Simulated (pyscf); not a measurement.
[HSi=PH]• + hydrogen (H₂) → •H₂Si–PH₂, an addition across a multiple bond or ene-type step (doublet surface; H–H broken, H–P, H–Si formed). Structures and frequencies: ωB97X-D3(BJ)/def2-SVP in PySCF. Energies in kcal/mol from the separated reactants.

Small-basis levels: PySCF, no dispersion term, spherical d functions. Open shells are spin-unrestricted. 

**Question.** Quick SVWN5/6-31G* single points give ΔE‡ = 28.8 kcal/mol and ΔE = -37.7 kcal/mol. What does ωB97M-D3(BJ)/def2-TZVP give, and how far is the quick result from it?

**Answer.** ωB97M-D3(BJ)/def2-TZVP gives ΔE‡ = 32.6 kcal/mol and ΔE = -36.1 kcal/mol. SVWN5/6-31G* lies 3.8 kcal/mol under it in the barrier and 1.6 kcal/mol under it in the reaction energy, so on this step it does not hold to within 3.0 kcal/mol. ωB97M-D3(BJ)/def2-TZVP has limits of its own. The same reactants have a lower exit, to H₂Si=PH + H• (barrier +21.9 kcal/mol at ωB97M-D3(BJ), against +32.6 kcal/mol here). [HSi=PH]• lies 5.2 kcal/mol over its isomer H₂Si=P• (electronic energy, ωB97M-D3(BJ)). •H₂Si–PH₂ lies 7.2 kcal/mol over its isomer H₃Si–PH• (electronic energy, ωB97M-D3(BJ)). One saddle was located; it need not be the lowest between these sides.
